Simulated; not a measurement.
The pair A = H2S (SMILES S) (first 3 atoms), B = H2S (SMILES S); geometry from B3LYP-D3(BJ)/def2-TZVP.
(charge 0, multiplicity 1):
```xyz
6

S     -0.5316    -0.1702    -0.0467
H      0.1357     0.9816    -0.2242
H      0.5117    -0.9104    -0.4554
S      1.0880    -0.4454     3.6556
H      0.4341    -0.3537     2.4810
H      0.0074    -0.9232     4.2928
```

Correlated levels freeze the cores. MP2 and its Hartree–Fock in aug-cc-pV(Q+d)Z are density fitted.

Codes used: unnamed code (Gaussian orbitals).

The counterpoise-corrected interaction energy is E(AB) − E(A in the pair's basis) − E(B in the pair's basis). Total energies (hartree):

```tsv
level	AB	A in the pair's basis	B in the pair's basis
HF/aug-cc-pV(T+d)Z	-797.4311336	-398.7159011	-398.7157752
MP2/aug-cc-pV(T+d)Z	-797.8251806	-398.9113423	-398.9110577
HF/aug-cc-pV(Q+d)Z	-797.4377662	-398.7192049	-398.7191181
MP2/aug-cc-pV(Q+d)Z	-797.8585933	-398.9279025	-398.9277496
CCSD(T)/aug-cc-pV(T+d)Z	-797.8901107	-398.9439934	-398.9437556
```

Work out the counterpoise-corrected interaction energy at the basis-set limit: extrapolate the MP2 correlation part as X⁻³, take Hartree–Fock from the larger set, and add the CCSD(T) − MP2 difference of aug-cc-pV(T+d)Z.


1. Differences (1 hartree = 627.509 kcal/mol): HF/aug-cc-pV(T+d)Z 0.341; MP2/aug-cc-pV(T+d)Z -1.745; HF/aug-cc-pV(Q+d)Z 0.349; MP2/aug-cc-pV(Q+d)Z -1.846; CCSD(T)/aug-cc-pV(T+d)Z -1.482.
2. Correlation parts, MP2 less HF: -2.085 in aug-cc-pV(T+d)Z (X = 3), -2.195 in aug-cc-pV(Q+d)Z (X = 4).
3. Limit (4³·(-2.195) − 3³·(-2.085))/(4³ − 3³) = -2.275; with HF/aug-cc-pV(Q+d)Z it gives -1.926.
4. CCSD(T) less MP2 in aug-cc-pV(T+d)Z: 0.263.
Result: -1.66 kcal/mol, against -1.74 at MP2/aug-cc-pV(T+d)Z. It is an estimate of this method's limit, not of the exact value.

The program is a first-principles code.
